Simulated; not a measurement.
Molecular dynamics of BH₃N, charge +1

input.yaml

```yaml
crystal:
  periodic: [false, false, false]
  atoms:
    - { symbol: B, position_ang: [0.418818, -0.548413, 0.365711] }
    - { symbol: "N", position_ang: [-0.284041, 0.371942, -0.248019] }
    - { symbol: H, position_ang: [1.053868, -1.379984, 0.920221] }
    - { symbol: H, position_ang: [-1.264471, 0.241962, -0.555675] }
    - { symbol: H, position_ang: [0.075826, 1.314504, -0.482248] }
total_charge: 1
magnetization:
  spin_polarized: true
basis:
  gaussian: { orbitals: def2-mTZVP }
hamiltonian:
  xc: lda
md:
  timestep: 0.5
  n_steps: 100
  ensemble: nve
  temperature: 1500.0
  initial_velocities: maxwell_boltzmann
  seed: 903143
  masses: [{ species: H, mass: 2.014 }]
```

Launched with:

```bash
$ dft run input.yaml --threads 1 --pin off --max-ram 2048MiB --backend cpu --events-out ev --progress --plain --runs-dir out
```

It starts from a relaxed structure.

Output, in part (one step line in 2, the closing report, with atoms numbered from 0):

```
md step     0: t =     0.00 fs  T =  1500.0 K  F+E_penalty+E_count = -2186.83404274 eV  E_kin = 0.581670 eV  conserved = -2186.25237274 eV  (24 SCF iters)
md step     2: t =     1.00 fs  T =  1450.3 K  F+E_penalty+E_count = -2186.81471659 eV  E_kin = 0.562412 eV  conserved = -2186.25230463 eV  (30 SCF iters)
md step     4: t =     2.00 fs  T =  1315.2 K  F+E_penalty+E_count = -2186.76208898 eV  E_kin = 0.510020 eV  conserved = -2186.25206929 eV  (30 SCF iters)
md step     6: t =     3.00 fs  T =  1132.5 K  F+E_penalty+E_count = -2186.69094957 eV  E_kin = 0.439148 eV  conserved = -2186.25180207 eV  (30 SCF iters)
md step     8: t =     4.00 fs  T =   945.1 K  F+E_penalty+E_count = -2186.61812525 eV  E_kin = 0.366502 eV  conserved = -2186.25162323 eV  (30 SCF iters)
md step    10: t =     5.00 fs  T =   782.9 K  F+E_penalty+E_count = -2186.55516323 eV  E_kin = 0.303592 eV  conserved = -2186.25157082 eV  (28 SCF iters)
md step    12: t =     6.00 fs  T =   655.4 K  F+E_penalty+E_count = -2186.50577060 eV  E_kin = 0.254162 eV  conserved = -2186.25160888 eV  (28 SCF iters)
md step    14: t =     7.00 fs  T =   557.5 K  F+E_penalty+E_count = -2186.46784803 eV  E_kin = 0.216178 eV  conserved = -2186.25166992 eV  (30 SCF iters)
md step    16: t =     8.00 fs  T =   479.7 K  F+E_penalty+E_count = -2186.43771741 eV  E_kin = 0.186029 eV  conserved = -2186.25168829 eV  (26 SCF iters)
md step    18: t =     9.00 fs  T =   419.6 K  F+E_penalty+E_count = -2186.41434752 eV  E_kin = 0.162723 eV  conserved = -2186.25162473 eV  (29 SCF iters)
md step    20: t =    10.00 fs  T =   387.5 K  F+E_penalty+E_count = -2186.40175165 eV  E_kin = 0.150251 eV  conserved = -2186.25150109 eV  (29 SCF iters)
md step    22: t =    11.00 fs  T =   402.3 K  F+E_penalty+E_count = -2186.40740621 eV  E_kin = 0.155986 eV  conserved = -2186.25142050 eV  (29 SCF iters)
md step    24: t =    12.00 fs  T =   475.5 K  F+E_penalty+E_count = -2186.43588736 eV  E_kin = 0.184382 eV  conserved = -2186.25150578 eV  (29 SCF iters)
md step    26: t =    13.00 fs  T =   593.1 K  F+E_penalty+E_count = -2186.48174386 eV  E_kin = 0.229975 eV  conserved = -2186.25176851 eV  (29 SCF iters)
md step    28: t =    14.00 fs  T =   714.2 K  F+E_penalty+E_count = -2186.52900846 eV  E_kin = 0.276938 eV  conserved = -2186.25207010 eV  (29 SCF iters)
md step    30: t =    15.00 fs  T =   792.0 K  F+E_penalty+E_count = -2186.55937978 eV  E_kin = 0.307134 eV  conserved = -2186.25224580 eV  (29 SCF iters)
md step    32: t =    16.00 fs  T =   799.2 K  F+E_penalty+E_count = -2186.56214091 eV  E_kin = 0.309914 eV  conserved = -2186.25222660 eV  (29 SCF iters)
md step    34: t =    17.00 fs  T =   739.1 K  F+E_penalty+E_count = -2186.53866506 eV  E_kin = 0.286627 eV  conserved = -2186.25203850 eV  (26 SCF iters)
md step    36: t =    18.00 fs  T =   642.5 K  F+E_penalty+E_count = -2186.50092459 eV  E_kin = 0.249162 eV  conserved = -2186.25176252 eV  (30 SCF iters)
md step    38: t =    19.00 fs  T =   553.3 K  F+E_penalty+E_count = -2186.46607584 eV  E_kin = 0.214543 eV  conserved = -2186.25153252 eV  (29 SCF iters)
md step    40: t =    20.00 fs  T =   506.7 K  F+E_penalty+E_count = -2186.44798915 eV  E_kin = 0.196497 eV  conserved = -2186.25149231 eV  (30 SCF iters)
md step    42: t =    21.00 fs  T =   508.6 K  F+E_penalty+E_count = -2186.44890944 eV  E_kin = 0.197244 eV  conserved = -2186.25166563 eV  (29 SCF iters)
md step    44: t =    22.00 fs  T =   532.8 K  F+E_penalty+E_count = -2186.45849310 eV  E_kin = 0.206600 eV  conserved = -2186.25189265 eV  (29 SCF iters)
md step    46: t =    23.00 fs  T =   544.9 K  F+E_penalty+E_count = -2186.46326130 eV  E_kin = 0.211296 eV  conserved = -2186.25196578 eV  (30 SCF iters)
md step    48: t =    24.00 fs  T =   533.5 K  F+E_penalty+E_count = -2186.45870034 eV  E_kin = 0.206877 eV  conserved = -2186.25182311 eV  (29 SCF iters)
md step    50: t =    25.00 fs  T =   519.3 K  F+E_penalty+E_count = -2186.45296093 eV  E_kin = 0.201366 eV  conserved = -2186.25159498 eV  (30 SCF iters)
md step    52: t =    26.00 fs  T =   536.2 K  F+E_penalty+E_count = -2186.45938344 eV  E_kin = 0.207911 eV  conserved = -2186.25147216 eV  (26 SCF iters)
md step    54: t =    27.00 fs  T =   603.0 K  F+E_penalty+E_count = -2186.48536520 eV  E_kin = 0.233831 eV  conserved = -2186.25153425 eV  (29 SCF iters)
md step    56: t =    28.00 fs  T =   711.2 K  F+E_penalty+E_count = -2186.52749169 eV  E_kin = 0.275783 eV  conserved = -2186.25170879 eV  (28 SCF iters)
md step    58: t =    29.00 fs  T =   834.5 K  F+E_penalty+E_count = -2186.57548586 eV  E_kin = 0.323608 eV  conserved = -2186.25187754 eV  (29 SCF iters)
md step    60: t =    30.00 fs  T =   946.9 K  F+E_penalty+E_count = -2186.61916486 eV  E_kin = 0.367185 eV  conserved = -2186.25198018 eV  (29 SCF iters)
md step    62: t =    31.00 fs  T =  1032.2 K  F+E_penalty+E_count = -2186.65228547 eV  E_kin = 0.400262 eV  conserved = -2186.25202326 eV  (30 SCF iters)
md step    64: t =    32.00 fs  T =  1084.0 K  F+E_penalty+E_count = -2186.67237522 eV  E_kin = 0.420340 eV  conserved = -2186.25203477 eV  (29 SCF iters)
md step    66: t =    33.00 fs  T =  1101.2 K  F+E_penalty+E_count = -2186.67906938 eV  E_kin = 0.427041 eV  conserved = -2186.25202813 eV  (30 SCF iters)
md step    68: t =    34.00 fs  T =  1085.9 K  F+E_penalty+E_count = -2186.67309101 eV  E_kin = 0.421087 eV  conserved = -2186.25200367 eV  (30 SCF iters)
md step    70: t =    35.00 fs  T =  1041.9 K  F+E_penalty+E_count = -2186.65600208 eV  E_kin = 0.404033 eV  conserved = -2186.25196903 eV  (27 SCF iters)
md step    72: t =    36.00 fs  T =   974.2 K  F+E_penalty+E_count = -2186.62971098 eV  E_kin = 0.377769 eV  conserved = -2186.25194205 eV  (29 SCF iters)
md step    74: t =    37.00 fs  T =   886.5 K  F+E_penalty+E_count = -2186.59568398 eV  E_kin = 0.343765 eV  conserved = -2186.25191884 eV  (29 SCF iters)
md step    76: t =    38.00 fs  T =   783.0 K  F+E_penalty+E_count = -2186.55548830 eV  E_kin = 0.303630 eV  conserved = -2186.25185817 eV  (29 SCF iters)
md step    78: t =    39.00 fs  T =   674.2 K  F+E_penalty+E_count = -2186.51319291 eV  E_kin = 0.261459 eV  conserved = -2186.25173401 eV  (29 SCF iters)
md step    80: t =    40.00 fs  T =   580.3 K  F+E_penalty+E_count = -2186.47663629 eV  E_kin = 0.225045 eV  conserved = -2186.25159090 eV  (28 SCF iters)
md step    82: t =    41.00 fs  T =   524.2 K  F+E_penalty+E_count = -2186.45478451 eV  E_kin = 0.203283 eV  conserved = -2186.25150143 eV  (29 SCF iters)
md step    84: t =    42.00 fs  T =   521.0 K  F+E_penalty+E_count = -2186.45353076 eV  E_kin = 0.202043 eV  conserved = -2186.25148812 eV  (29 SCF iters)
md step    86: t =    43.00 fs  T =   574.1 K  F+E_penalty+E_count = -2186.47415869 eV  E_kin = 0.222629 eV  conserved = -2186.25152931 eV  (29 SCF iters)
md step    88: t =    44.00 fs  T =   677.4 K  F+E_penalty+E_count = -2186.51430085 eV  E_kin = 0.262681 eV  conserved = -2186.25161967 eV  (30 SCF iters)
md step    90: t =    45.00 fs  T =   816.0 K  F+E_penalty+E_count = -2186.56822511 eV  E_kin = 0.316447 eV  conserved = -2186.25177837 eV  (29 SCF iters)
md step    92: t =    46.00 fs  T =   964.2 K  F+E_penalty+E_count = -2186.62589176 eV  E_kin = 0.373891 eV  conserved = -2186.25200066 eV  (28 SCF iters)
md step    94: t =    47.00 fs  T =  1086.2 K  F+E_penalty+E_count = -2186.67343081 eV  E_kin = 0.421207 eV  conserved = -2186.25222367 eV  (29 SCF iters)
md step    96: t =    48.00 fs  T =  1146.6 K  F+E_penalty+E_count = -2186.69696122 eV  E_kin = 0.444611 eV  conserved = -2186.25234994 eV  (29 SCF iters)
md step    98: t =    49.00 fs  T =  1124.7 K  F+E_penalty+E_count = -2186.68844047 eV  E_kin = 0.436133 eV  conserved = -2186.25230750 eV  (29 SCF iters)
md step   100: t =    50.00 fs  T =  1026.0 K  F+E_penalty+E_count = -2186.64995821 eV  E_kin = 0.397853 eV  conserved = -2186.25210556 eV  (27 SCF iters)
Total energy: -2186.64998508 eV, -80.3579047871 hartree
Atom 0 at     0.467037    -0.557835     0.322977 Å, force    -1.635333     1.357873    -0.478738 eV/Å
Atom 1 at    -0.283365     0.373935    -0.273258 Å, force     0.867991    -0.578816     0.756433 eV/Å
Atom 2 at     0.841723    -1.353526     1.081864 Å, force     0.639506    -0.559617     0.111932 eV/Å
Atom 3 at    -1.331913     0.251998    -0.238083 Å, force     0.690003     0.351849    -0.319310 eV/Å
Atom 4 at     0.091900     1.314724    -0.556584 Å, force    -0.562166    -0.571289    -0.070316 eV/Å
Dipole moment:     0.056629    -0.015118     0.091616 e Å
```

The run went to its last step. The conserved energy stayed within 0.19 meV per atom of its start (net change 0.053 meV per atom), so the integration is sound. A run of 0.05 ps of so small a system gives no equilibrium averages. Limits of this set-up: the dipole of an ion depends on the origin.

The same pairs are bonded in the first frame and the last. Pairs count as bonded within 1.25 times the sum of covalent radii (0.12 Å more for H–H).

Last frame:

```xyz
5
Properties=species:S:1:pos:R:3
B 0.467 -0.558 0.323
N -0.283 0.374 -0.273
H 0.842 -1.353 1.082
H -1.332 0.252 -0.238
H 0.092 1.315 -0.557
```

Run time: 41 s on 1 thread of Intel(R) Xeon(R) Platinum 8488C (Sapphire Rapids) (shared host), peak memory 0.11 GiB.
